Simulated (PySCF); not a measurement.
Match the calculated data to a structure.

All candidates are C5H10S.

* 13C NMR: chemical shifts (computed TMS as zero) by class: 45.2 (1 C), 20.2 (1 C), 15.0 (1 C), 6.2 (2 C) ppm [GIAO PBE0/pcSseg-1]
* Dipole: 1.83 D [PBE0/def2-SVPD]
* UV, first state: lowest singlet excitation: 5.39 eV (230 nm, f = 0.000) [TDDFT PBE0/def2-SVPD]
* Rotational structure: rotational constants A, B, C: 5.982, 1.681, 1.422 GHz [GFN2-xTB]
* Triplet: lowest triplet excitation (Tamm–Dancoff): 4.95 eV [TDA PBE0/def2-SVPD]
* NMR, other nuclei: isotropic shieldings of nuclei other than C and H, by class: 522 (1 S) ppm [GIAO PBE0/pcSseg-1]
* UV, strongest line: among the 6 lowest singlet transitions: S4 at 6.42 eV (193 nm, f = 0.028) [TDDFT PBE0/def2-SVPD]
* 1H NMR: chemical shifts (computed TMS as zero) by class: 2.26 (2 H), 2.18 (3 H), 0.84 (1 H), 0.52 (2 H), -0.02 (2 H) ppm [GIAO PBE0/pcSseg-1]
* Polarisability: 79.6 au [PBE0/def2-SVPD]

The electronic properties come from PySCF, for the isolated species, density fitting. Levels stand in brackets. Geometry: GFN2-xTB, one conformer, isolated molecule. NMR values are class means; diastereotopic atoms form classes of their own.

Question: Which candidate is it?
A. `CC[C@@H]1CCS1`
B. `CSCC1CC1`
C. `CC(C)[C@H]1CS1`

Answer: B. It is `CSCC1CC1`. Numbering: `[CH3:1][S:2][CH2:3][CH:4]1[CH2:5][CH2:6]1`. Its formula, C5H10S, gives 1 degree of unsaturation: 1 ring and 0 π bonds in the structure found. 5 carbons fall into 4 classes; from least to most shielded: chain sp3 carbon bound to sulfur [C3] (45.2 ppm), S-methyl carbon [C1] (20.2 ppm), three-membered-ring carbon [C4] (15.0 ppm), three-membered-ring carbon [C5/C6] (6.2 ppm, 2 C, up to 7.3 ppm apart in this geometry). Hydrogen classes from least to most shielded: 2 H on an sp3 carbon bound to sulfur, C3 (2.26 ppm, a mean of values up to 1.5 ppm apart in this geometry), 3 H on an S-methyl carbon, C1 (2.18 ppm, a mean of values up to 0.9 ppm apart in this geometry), 1 H on a three-membered-ring carbon, C4 (0.84 ppm), 2 H on 2 three-membered-ring carbons, C5/C6 (0.52 ppm), 2 H on 2 three-membered-ring carbons, C5/C6 (-0.02 ppm). The other shieldings belong to: 522 ppm, sulfide sulfur [S2]. The optimised geometry has point group C1 and is an asymmetric top.

The others, at the same levels:
- `CC(C)[C@H]1CS1` fails: it has 5 carbon classes against 4; its computed 13C shifts are 44.8 (1 C), 41.8 (1 C), 27.6 (1 C), 25.0 (1 C), 24.0 (1 C) ppm, 1H shifts are 2.39 (1 H), 2.31 (1 H), 2.03 (1 H), 1.20 (3 H), 1.11 (3 H), 0.70 (1 H) ppm and rotational constant A is 5.107 GHz (against 5.982 GHz).
- `CC[C@@H]1CCS1` fails: it has 5 carbon classes against 4; its computed 13C shifts are 46.9 (1 C), 39.2 (1 C), 33.1 (1 C), 24.7 (1 C), 12.4 (1 C) ppm, 1H shifts are 3.70 (1 H), 3.44 (1 H), 2.83 (1 H), 2.62 (1 H), 2.44 (1 H), 1.61 (1 H), 1.60 (1 H), 0.83 (3 H) ppm and smallest rotational constant is 1.538 GHz (against 1.422 GHz).

Each candidate is one conformer, not necessarily the lowest. The conformers computed, where there is a choice (atom-mapped SMILES and torsion angles):
- `[CH3:1][S:2][CH2:3][CH:4]1[CH2:5][CH2:6]1`: C1–S2–C3–C4 -67°, S2–C3–C4–C5 168°
- `[CH3:1][CH:2]([CH3:3])[C@H:4]1[CH2:5][S:6]1`: C1–C2–C4–C5 83°
- `[CH3:1][CH2:2][C@@H:3]1[CH2:4][CH2:5][S:6]1`: C1–C2–C3–C4 -73°

Run times: 6 timed runs behind this (inputs of 16 atoms) needed 18 to 38 s of wall time each (median 27 s), on one thread of Arm Neoverse N1 or Intel Xeon at 2.7 GHz (where recorded). For example: PBE0/pcSseg-1 NMR shielding (3 runs), 18 to 30 s each; TDDFT PBE0/def2-SVPD, 38 s. The times give a sense of scale, and aren't a controlled comparison. Some hosts were shared, so the times are rough.
